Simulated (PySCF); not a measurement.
C3H6O2.
Geometry (PBE0-D3(BJ)/def2-SVP, Å), atoms numbered from 1 in this order:
```
atom  x, y, z in Å
O1    -0.7396    1.6035    0.4443
C2     0.0163    0.4532    0.5927
C3     1.2120    0.1911   -0.3383
O4     0.7553   -1.1296   -0.6091
C5    -0.4936   -0.8837    0.0283
H6    -0.9859    1.6881   -0.4840
H7     0.2856    0.3885    1.6575
H8     1.1990    0.8417   -1.2368
H9     2.2255    0.2121    0.0968
H10   -0.7725   -1.6773    0.7420
H11   -1.3245   -0.7494   -0.6941
```

Level of theory: PySCF, PBE0-D3(BJ)/def2-SVP geometry optimisation, gas phase.

Take the most abundant isotopes and a rigid rotor. The values belong to one conformer with, in the numbering `[OH:1][CH:2]1[CH2:3][O:4][CH2:5]1`, H–O1–C2–C3 50°, O1–C2–C3–O4 -131°, C2–C3–O4–C5 10°, C3–O4–C5–C2 -10°, O1–C2–C5–O4 131°.

(1) What are A, B and C (cm⁻¹)?

(2) Classify the top.

(3) What does the inertial defect say?

(4) Give the other two planar moments, Paa and Pbb, and the rms extents of the mass along the axes.

(5) Where do the levels up to J = 5 lie, in cm⁻¹?

(6) Predict some low-J microwave lines.

(7) Estimate the classical rotational partition function at 10 K, 50 K and 200 K.

## Answers

(1) Ia = 45.90, Ib = 111.54, Ic = 138.37 u·Å²; 505379 MHz·u·Å²/I gives 11010, 4531 and 3652 MHz, that is A = 0.36724, B = 0.15113, C = 0.12183 cm⁻¹.

(2) An asymmetric top. Ray's parameter κ = (2B − A − C)/(A − C) = -0.761; −1 is the prolate and +1 the oblate limit.

(3) Not planar: Δ = Ic − Ia − Ib = -19.08 u·Å². For a rigid frame Δ = −2 Σ m c², so Σ m c² = 9.54 u·Å² lies off the ab plane: 6.52 from hydrogen and 3.02 from heavier atoms. The atom farthest from that plane is 1.52 Å away.

(4) Paa = Σ m a² = (Ib + Ic − Ia)/2 = 102.00 and Pbb = Σ m b² = (Ia + Ic − Ib)/2 = 36.36 u·Å². With the mass M = 74.04 u, the rms extents √(P/M) along a, b and c are 1.17, 0.70, 0.36 Å.

(5) Above 0(0,0):
J = 1: 1(0,1) 0.2730, 1(1,1) 0.4891, 1(1,0) 0.5184
J = 2: 2(0,2) 0.8161, 2(1,2) 1.0057, 2(1,1) 1.0936, 2(2,1) 1.7419, 2(2,0) 1.7447
J = 3: 3(0,3) 1.6240, 3(1,3) 1.7790, 3(1,2) 1.9546, 3(2,2) 2.5608, 3(2,1) 2.5746, 3(3,1) 3.7163, 3(3,0) 3.7164
J = 4: 4(0,4) 2.6895, 4(1,4) 2.8072, 4(1,3) 3.0990, 4(2,3) 3.6505, 4(2,2) 3.6907, 4(3,2) 4.8132, 4(3,1) 4.8144, 4(4,1) 6.4239, 4(4,0) 6.4239
J = 5: 5(0,5) 4.0049, 5(1,5) 4.0882, 5(1,4) 4.5231, 5(2,4) 5.0092, 5(2,3) 5.0986, 5(3,3) 6.1860, 5(3,2) 6.1906, 5(4,2) 7.7949, 5(4,1) 7.7950, 5(5,1) 9.8660, 5(5,0) 9.8660

(6) The dipole components are |μa| = 0.61 D, |μb| = 0.00 D, |μc| = 0.48 D; the mirror of this Cs structure is the ac plane, so μb vanishes by symmetry (the 0.01 D computed is a residue) and there are no b-type lines. The squared components, which scale the intensities, stand as 1.00 : 0.62 (a : c). Some lines, for components of 0.1 D or more:

| type | branch | J(Ka,Kc) | MHz | lower level (cm⁻¹) |
| --- | --- | --- | --- | --- |
| a | Q | 1(1,0) ← 1(1,1) | 878 | 0.489 |
| c | Q | 1(1,1) ← 1(0,1) | 6479 | 0.273 |
| a | Q | 5(1,4) ← 5(1,5) | 13038 | 4.088 |
| c | Q | 2(2,1) ← 2(1,1) | 19436 | 1.094 |
| a | R | 4(1,4) ← 3(1,3) | 30824 | 1.779 |
| c | Q | 5(3,3) ← 5(2,3) | 32598 | 5.099 |
| a | R | 4(2,2) ← 3(2,1) | 33460 | 2.575 |
| c | R | 2(2,0) ← 1(1,0) | 36764 | 0.518 |
| a | R | 5(0,5) ← 4(0,4) | 39436 | 2.689 |
| a | R | 5(4,2) ← 4(4,1) | 41102 | 6.424 |
| a | R | 5(3,2) ← 4(3,1) | 41257 | 4.814 |
| c | R | 3(2,2) ← 2(1,2) | 46621 | 1.006 |
| c | R | 4(2,2) ← 3(1,2) | 52046 | 1.955 |
| c | R | 5(1,4) ← 4(0,4) | 54970 | 2.689 |
| c | R | 4(3,2) ← 3(2,2) | 67525 | 2.561 |
| c | R | 4(4,1) ← 3(3,1) | 81173 | 3.716 |

(7) Point group Cs, symmetry number σ = 1; q = (√π/σ)·√((kT/h)³/(ABC)), k/h = 20836.6 MHz/K: 395 at 10 K, 4420 at 50 K, 35300 at 200 K.

Whether it is a minimum is left open (no frequencies). These are rigid-rotor constants of the computed structure; measured ground-state constants (B0) also hold zero-point vibration.

Timing: the PBE0-D3(BJ)/def2-SVP geometry optimisation behind this (11 atoms in its input) took 25 s (wall time) on one thread (processor not recorded).
